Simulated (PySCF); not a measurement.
PySCF job for ethylamine (C₂H₇N), SMILES CCN, PBE/def2-TZVPD. The structure is a stationary point at B3LYP-D3(BJ)/def2-TZVP. The values are those of a single conformer.

```python
import numpy as np
from pyscf import gto, scf, dft, lo
from pyscf.data import radii
from pyscf.prop.polarizability import rks as pol

mol = gto.M(
    atom='''
    C     1.18420436    0.44871777    0.01541736
    C     0.04690846   -0.55325406   -0.10917567
    N    -1.24655082    0.12463862    0.00602563
    H     2.15214784   -0.04178730   -0.10307854
    H     1.09080824    1.22877147   -0.74143477
    H     1.17379176    0.92948375    0.99752163
    H     0.18782594   -1.35455363    0.63174493
    H     0.08486549   -1.02664553   -1.09371544
    H    -2.01050130   -0.53370522   -0.09126614
    H    -1.33975924    0.55318381    0.92059866
    ''',
    basis='def2-TZVPD',
    charge=0,
    spin=0,
    max_memory=1600,
    verbose=4,
)
mf = dft.RKS(mol, xc='pbe').density_fit(auxbasis='def2-universal-jkfit')
mf.grids.level = 3
mf.conv_tol = 1e-10
mf.max_cycle = 100
mf.kernel()
mf.analyze()

# [left out here: the lines that compute and print the populations, bond orders and multipoles]
```

Log of the run:

```
[...]
MO #93  energy= 1.45856905705831   occ= 0
MO #94  energy= 1.49381721405711   occ= 0
MO #95  energy= 1.57178608122008   occ= 0
MO #96  energy= 1.67111347529477   occ= 0
MO #97  energy= 1.68777452217502   occ= 0
MO #98  energy= 1.71743394379988   occ= 0
MO #99  energy= 1.72654816033405   occ= 0
MO #100 energy= 1.7343708103154    occ= 0
MO #101 energy= 1.76108516334898   occ= 0
MO #102 energy= 1.7870645306653    occ= 0
MO #103 energy= 1.80060928557304   occ= 0
MO #104 energy= 1.80867414952117   occ= 0
MO #105 energy= 1.85745215469583   occ= 0
MO #106 energy= 1.92265269902168   occ= 0
MO #107 energy= 1.97948836227928   occ= 0
MO #108 energy= 1.99184302626301   occ= 0
MO #109 energy= 2.04131204667832   occ= 0
MO #110 energy= 2.09342721795602   occ= 0
MO #111 energy= 2.13414284025678   occ= 0
MO #112 energy= 2.16155763107044   occ= 0
MO #113 energy= 2.19992840482911   occ= 0
MO #114 energy= 2.2734786142121    occ= 0
MO #115 energy= 2.33354894503932   occ= 0
MO #116 energy= 2.36745014495324   occ= 0
MO #117 energy= 2.3974447975677    occ= 0
MO #118 energy= 2.42687925732873   occ= 0
MO #119 energy= 2.44318416024809   occ= 0
MO #120 energy= 2.4767352225449    occ= 0
MO #121 energy= 2.50274710333521   occ= 0
MO #122 energy= 2.52720575547967   occ= 0
MO #123 energy= 2.5812945321318    occ= 0
MO #124 energy= 2.62269930622205   occ= 0
MO #125 energy= 2.64269092776655   occ= 0
MO #126 energy= 2.69497526098936   occ= 0
MO #127 energy= 2.70620468428546   occ= 0
MO #128 energy= 2.72107044531042   occ= 0
MO #129 energy= 2.74661501419905   occ= 0
MO #130 energy= 2.78076678306356   occ= 0
MO #131 energy= 2.84780740035816   occ= 0
MO #132 energy= 2.94817257707365   occ= 0
MO #133 energy= 2.98589686997346   occ= 0
MO #134 energy= 3.04926899152055   occ= 0
MO #135 energy= 3.10413696240614   occ= 0
MO #136 energy= 3.11206537597465   occ= 0
MO #137 energy= 3.12127912890208   occ= 0
MO #138 energy= 3.18678282077668   occ= 0
MO #139 energy= 3.20145610325217   occ= 0
MO #140 energy= 3.23400298166822   occ= 0
MO #141 energy= 3.27697425950479   occ= 0
MO #142 energy= 3.3425283212478    occ= 0
MO #143 energy= 3.34764799875216   occ= 0
MO #144 energy= 3.40383541340466   occ= 0
MO #145 energy= 3.42608580872647   occ= 0
MO #146 energy= 3.4724426150938    occ= 0
MO #147 energy= 3.66646433054169   occ= 0
MO #148 energy= 3.70029525761107   occ= 0
MO #149 energy= 3.73167572154332   occ= 0
MO #150 energy= 3.84328135052026   occ= 0
MO #151 energy= 3.89547579549117   occ= 0
MO #152 energy= 3.95200199643285   occ= 0
MO #153 energy= 4.05513119590367   occ= 0
MO #154 energy= 4.15357585976192   occ= 0
MO #155 energy= 4.19867507913071   occ= 0
MO #156 energy= 4.24994897068061   occ= 0
MO #157 energy= 4.31179392620449   occ= 0
MO #158 energy= 4.4285395618452    occ= 0
MO #159 energy= 4.44796891621352   occ= 0
MO #160 energy= 4.56527263865618   occ= 0
MO #161 energy= 4.68179294188831   occ= 0
MO #162 energy= 4.76108497087694   occ= 0
MO #163 energy= 4.79153329158465   occ= 0
MO #164 energy= 4.83015307289156   occ= 0
MO #165 energy= 4.89123334649349   occ= 0
MO #166 energy= 5.04661190090113   occ= 0
MO #167 energy= 5.11667169926466   occ= 0
MO #168 energy= 5.22315479920077   occ= 0
MO #169 energy= 5.29422684810173   occ= 0
MO #170 energy= 5.51952481740493   occ= 0
MO #171 energy= 5.79006124852464   occ= 0
MO #172 energy= 22.247730523596    occ= 0
MO #173 energy= 22.3048314083337   occ= 0
MO #174 energy= 31.9454884157098   occ= 0
 ** Mulliken pop on meta-lowdin orthogonal AOs  **
 ** Mulliken pop  **
pop of  0 C 1s            1.99985
pop of  0 C 2s            1.03176
pop of  0 C 3s            0.00225
pop of  0 C 4s            0.00093
pop of  0 C 5s            0.00027
pop of  0 C 6s            0.00023
pop of  0 C 2px           1.07609
pop of  0 C 2py           1.09129
pop of  0 C 2pz           1.13417
pop of  0 C 3px           0.00181
pop of  0 C 3py           0.00165
pop of  0 C 3pz           0.00141
pop of  0 C 4px           0.00037
pop of  0 C 4py           0.00035
pop of  0 C 4pz           0.00034
pop of  0 C 3dxy          0.00113
pop of  0 C 3dyz          0.00095
pop of  0 C 3dz^2         0.00088
pop of  0 C 3dxz          0.00008
pop of  0 C 3dx2-y2       0.00029
pop of  0 C 4dxy          0.00029
pop of  0 C 4dyz          0.00048
pop of  0 C 4dz^2         0.00034
pop of  0 C 4dxz          0.00030
pop of  0 C 4dx2-y2       0.00048
pop of  0 C 5dxy          0.00038
pop of  0 C 5dyz          0.00007
pop of  0 C 5dz^2         0.00015
pop of  0 C 5dxz          0.00051
pop of  0 C 5dx2-y2       0.00013
pop of  0 C 4f-3          0.00067
pop of  0 C 4f-2          0.00003
pop of  0 C 4f-1          0.00095
pop of  0 C 4f+0          0.00021
pop of  0 C 4f+1          0.00005
pop of  0 C 4f+2          0.00013
pop of  0 C 4f+3          0.00009
pop of  1 C 1s            1.99985
pop of  1 C 2s            1.00029
pop of  1 C 3s            0.00215
pop of  1 C 4s            0.00043
pop of  1 C 5s            0.00047
pop of  1 C 6s            0.00044
pop of  1 C 2px           0.91309
pop of  1 C 2py           1.03828
pop of  1 C 2pz           1.12631
pop of  1 C 3px           0.00209
pop of  1 C 3py           0.00239
pop of  1 C 3pz           0.00246
pop of  1 C 4px           0.00049
pop of  1 C 4py           0.00042
pop of  1 C 4pz           0.00019
pop of  1 C 3dxy          0.00216
pop of  1 C 3dyz          0.00137
pop of  1 C 3dz^2         0.00102
pop of  1 C 3dxz          0.00210
pop of  1 C 3dx2-y2       0.00095
pop of  1 C 4dxy          0.00048
pop of  1 C 4dyz          0.00028
pop of  1 C 4dz^2         0.00035
pop of  1 C 4dxz          0.00082
pop of  1 C 4dx2-y2       0.00053
pop of  1 C 5dxy          0.00128
pop of  1 C 5dyz          0.00042
pop of  1 C 5dz^2         0.00035
pop of  1 C 5dxz          0.00111
pop of  1 C 5dx2-y2       0.00047
pop of  1 C 4f-3          0.00043
pop of  1 C 4f-2          0.00003
pop of  1 C 4f-1          0.00081
pop of  1 C 4f+0          0.00021
pop of  1 C 4f+1          0.00005
pop of  1 C 4f+2          0.00009
pop of  1 C 4f+3          0.00010
pop of  2 N 1s            1.99989
pop of  2 N 2s            1.35739
pop of  2 N 3s            0.00448
pop of  2 N 4s            0.00071
pop of  2 N 5s            0.00015
pop of  2 N 6s            0.00015
pop of  2 N 2px           1.15635
pop of  2 N 2py           1.46600
pop of  2 N 2pz           1.48502
pop of  2 N 3px           0.00191
pop of  2 N 3py           0.00816
pop of  2 N 3pz           0.00811
pop of  2 N 4px           0.00024
pop of  2 N 4py           0.00051
pop of  2 N 4pz           0.00060
pop of  2 N 3dxy          0.00203
pop of  2 N 3dyz          0.00235
pop of  2 N 3dz^2         0.00272
pop of  2 N 3dxz          0.00056
pop of  2 N 3dx2-y2       0.00071
pop of  2 N 4dxy          0.00033
pop of  2 N 4dyz          0.00022
pop of  2 N 4dz^2         0.00013
pop of  2 N 4dxz          0.00043
pop of  2 N 4dx2-y2       0.00021
pop of  2 N 5dxy          0.00061
pop of  2 N 5dyz          0.00020
pop of  2 N 5dz^2         0.00020
pop of  2 N 5dxz          0.00053
pop of  2 N 5dx2-y2       0.00016
pop of  2 N 4f-3          0.00039
pop of  2 N 4f-2          0.00008
pop of  2 N 4f-1          0.00063
pop of  2 N 4f+0          0.00013
pop of  2 N 4f+1          0.00006
pop of  2 N 4f+2          0.00012
pop of  2 N 4f+3          0.00008
pop of  3 H 1s            0.87601
pop of  3 H 2s            0.00310
pop of  3 H 3s            0.00232
pop of  3 H 2px           0.00060
pop of  3 H 2py           0.00013
pop of  3 H 2pz           0.00009
pop of  3 H 3px           0.00013
pop of  3 H 3py           0.00049
pop of  3 H 3pz           0.00038
pop of  4 H 1s            0.87123
pop of  4 H 2s            0.00368
pop of  4 H 3s            0.00251
pop of  4 H 2px           0.00049
pop of  4 H 2py           0.00045
pop of  4 H 2pz           0.00030
pop of  4 H 3px           0.00119
pop of  4 H 3py           0.00036
pop of  4 H 3pz           0.00030
pop of  5 H 1s            0.88380
pop of  5 H 2s            0.00301
pop of  5 H 3s            0.00228
pop of  5 H 2px           0.00009
pop of  5 H 2py           0.00027
pop of  5 H 2pz           0.00042
pop of  5 H 3px           0.00050
pop of  5 H 3py           0.00035
pop of  5 H 3pz           0.00032
pop of  6 H 1s            0.90680
pop of  6 H 2s            0.00282
pop of  6 H 3s            0.00244
pop of  6 H 2px           0.00106
pop of  6 H 2py           0.00052
pop of  6 H 2pz           0.00046
pop of  6 H 3px           0.00081
pop of  6 H 3py           0.00049
pop of  6 H 3pz           0.00034
pop of  7 H 1s            0.88014
pop of  7 H 2s            0.00340
pop of  7 H 3s            0.00245
pop of  7 H 2px           0.00039
pop of  7 H 2py           0.00025
pop of  7 H 2pz           0.00055
pop of  7 H 3px           0.00062
pop of  7 H 3py           0.00085
pop of  7 H 3pz           0.00019
pop of  8 H 1s            0.76959
pop of  8 H 2s            0.00404
pop of  8 H 3s            0.00364
pop of  8 H 2px           0.00078
pop of  8 H 2py           0.00296
pop of  8 H 2pz           0.00379
pop of  8 H 3px           0.00022
pop of  8 H 3py           0.00209
pop of  8 H 3pz           0.00178
pop of  9 H 1s            0.77417
pop of  9 H 2s            0.00376
pop of  9 H 3s            0.00359
pop of  9 H 2px           0.00023
pop of  9 H 2py           0.00391
pop of  9 H 2pz           0.00329
pop of  9 H 3px           0.00059
pop of  9 H 3py           0.00138
pop of  9 H 3pz           0.00213
 [note: PySCF takes these on meta-Lowdin orbitals]
 ** Mulliken atomic charges  **
charge of    0C =     -0.35137
charge of    1C =     -0.10476
charge of    2N =     -0.50257
charge of    3H =      0.11676
charge of    4H =      0.11949
charge of    5H =      0.10896
charge of    6H =      0.08427
charge of    7H =      0.11115
charge of    8H =      0.21112
charge of    9H =      0.20695
Dipole moment(X, Y, Z, Debye):  0.02269, -0.87257,  0.84507
Mulliken charges [-0.7452 -0.1033 -0.4807  0.2168  0.1945  0.2209  0.1779  0.1838  0.1689
  0.1664] spin [0. 0. 0. 0. 0. 0. 0. 0. 0. 0.]
lowdin charges [-0.1261 -0.3739 -0.0183  0.0677  0.0699  0.0671  0.0974  0.1024  0.056
  0.0578] spin [0. 0. 0. 0. 0. 0. 0. 0. 0. 0.]
meta_lowdin charges [-0.3514 -0.1048 -0.5026  0.1168  0.1195  0.109   0.0843  0.1111  0.2111
  0.2069] spin [0. 0. 0. 0. 0. 0. 0. 0. 0. 0.]
IAO charges [-0.437  -0.1509 -0.6019  0.1465  0.1515  0.1386  0.1113  0.1429  0.2519
  0.2471] spin [0. 0. 0. 0. 0. 0. 0. 0. 0. 0.]
bond order C1-C2: Mayer 0.908, Wiberg (Lowdin) 1.369
bond order C1-N3: Mayer 0.102, Wiberg (Lowdin) 0.284
bond order C2-N3: Mayer 0.737, Wiberg (Lowdin) 1.650
bond order C1-H4: Mayer 0.978, Wiberg (Lowdin) 0.875
bond order C2-H4: Mayer 0.004, Wiberg (Lowdin) 0.165
bond order C1-H5: Mayer 1.037, Wiberg (Lowdin) 0.871
bond order C2-H5: Mayer -0.013, Wiberg (Lowdin) 0.168
bond order H4-H5: Mayer 0.048, Wiberg (Lowdin) 0.114
bond order C1-H6: Mayer 0.941, Wiberg (Lowdin) 0.872
bond order C2-H6: Mayer 0.015, Wiberg (Lowdin) 0.167
bond order H4-H6: Mayer 0.063, Wiberg (Lowdin) 0.116
bond order H5-H6: Mayer 0.070, Wiberg (Lowdin) 0.113
bond order C1-H7: Mayer 0.055, Wiberg (Lowdin) 0.156
bond order C2-H7: Mayer 1.003, Wiberg (Lowdin) 0.803
bond order N3-H7: Mayer 0.098, Wiberg (Lowdin) 0.150
bond order C1-H8: Mayer 0.033, Wiberg (Lowdin) 0.154
bond order C2-H8: Mayer 0.973, Wiberg (Lowdin) 0.800
bond order N3-H8: Mayer -0.019, Wiberg (Lowdin) 0.156
bond order C2-H9: Mayer 0.012, Wiberg (Lowdin) 0.180
bond order N3-H9: Mayer 0.977, Wiberg (Lowdin) 1.037
bond order C2-H10: Mayer 0.001, Wiberg (Lowdin) 0.179
bond order N3-H10: Mayer 0.971, Wiberg (Lowdin) 1.026
bond order H9-H10: Mayer 0.000, Wiberg (Lowdin) 0.119
dipole / D [ 0.0227 -0.8726  0.8451] traceless quadrupole (Buckingham) / D A [[ 0.8322  2.2341 -2.2708]
 [ 2.2341 -1.1335  2.0599]
 [-2.2708  2.0599  0.3013]]
ESP charges [-0.4557  0.4458 -0.9019  0.09    0.126   0.1271 -0.0791  0.0076  0.3143
  0.3259]
Isotropic polarizability 39.7752471062
Polarizability anisotropy 6.62135958883
```

The calculation finished and met its thresholds.
